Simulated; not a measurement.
Reaction: C2H4O (SMILES O=CC) → C2H4O (SMILES C1CO1)
Each species at its own B3LYP-D3(BJ)/def2-TZVP minimum.

Quantity: isomerisation energy (enthalpy at 298 K, B3LYP-D3(BJ) rigid-rotor harmonic-oscillator terms), in kcal/mol. Open shells are spin-unrestricted; no spin-orbit coupling. CBS(X,Y): correlation extrapolated as X^-3, Hartree-Fock from the larger set (Q,5: extrapolated as (X+1)exp(-9√X)). A bracket is a step between two methods taken in the basis named. Functionals run without relativity, which enters their misses. 'core' is core correlation in cc-pwCVTZ, 'X2C' scalar relativity in cc-pVTZ-DK, both at CCSD(T).

From measured enthalpies of formation at 298 K: 26.9 kcal/mol (Active Thermochemical Tables 1.112 (ions: stationary electron), as tabulated in the package chemicals). The calculations leave out spin-orbit terms.

Problem. What does PBE/def2-TZVPD give here, and how do the other levels compare?

Solution. PBE gives 25.2 kcal/mol, 1.7 kcal/mol below it. Errors of the others: r2SCAN/def2-TZVPD -0.9; B3LYP/def2-TZVPD 1.7; PBE0/def2-TZVPD -2.1; CCSD(T)/CBS(cc-pVQZ,cc-pV5Z) + core + X2C -0.1; CCSD(T)/CBS(cc-pVQZ,cc-pV5Z) + [CCSDT(Q) - CCSD(T)]/cc-pVDZ + core + X2C 0.0 kcal/mol. Nearer than PBE: r2SCAN/def2-TZVPD, CCSD(T)/CBS(cc-pVQZ,cc-pV5Z) + core + X2C, CCSD(T)/CBS(cc-pVQZ,cc-pV5Z) + [CCSDT(Q) - CCSD(T)]/cc-pVDZ + core + X2C.
